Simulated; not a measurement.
`ClCCCl` + `CCO` → `CCOCCCl` + HCl  (substitution at a C–Cl bond)

Gas-phase electronic energies from the program, PBE0-D4/def2-TZVP geometries. CCSD(T)/CBS is the MP2 limit (def2-TZVPP, def2-QZVPP) plus CCSD(T) − MP2 in def2-TZVPP, frozen cores. This one scheme is used for every species. Functionals use def2-TZVPP. One conformer a species, not always the lowest.

Task: Is it downhill or uphill in electronic energy at CCSD(T)/CBS, and by how much? (Best estimate.)

Result: the program gave: Uphill: ΔE = +0.12 eV.

Task: What do these levels give: r2SCAN-D4, PBE0-D4, ωB97X-V, ωB97M-V, PBE, r2SCAN, PBE0, HF/def2-TZVPP, MP2/def2-TZVPP, CCSD/def2-TZVPP, CCSD(T)/def2-TZVPP, HF/CBS(def2)? (An estimate is asked.)

Result: Computed: r2SCAN-D4 0.11, PBE0-D4 0.13, ωB97X-V 0.09, ωB97M-V 0.11, PBE 0.17, r2SCAN 0.13, PBE0 0.16, HF/def2-TZVPP 0.10, MP2/def2-TZVPP 0.12, CCSD/def2-TZVPP 0.07, CCSD(T)/def2-TZVPP 0.07, HF/CBS(def2) 0.10 eV.

Largest T1 diagnostic among the species: 0.010.

The D4 term adds −0.04 eV with B3LYP and −0.03 eV with PBE0; it sums over pairs of atoms, weighted by their polarisabilities, and B3LYP, whose exchange is more repulsive, gets the larger term.

B3LYP here is the variant with VWN-RPA as its local correlation; programs differ in this.

Wall times of runs on species here: PBE0-D4/def2-TZVP vibrational analysis (3 runs), 1.5 s to 2.4 min each. They ran on 2 threads of AMD EPYC 7R13 (where recorded), plus one NVIDIA H100 GPU for one of the runs. Some shared hosts and GPUs; development build.
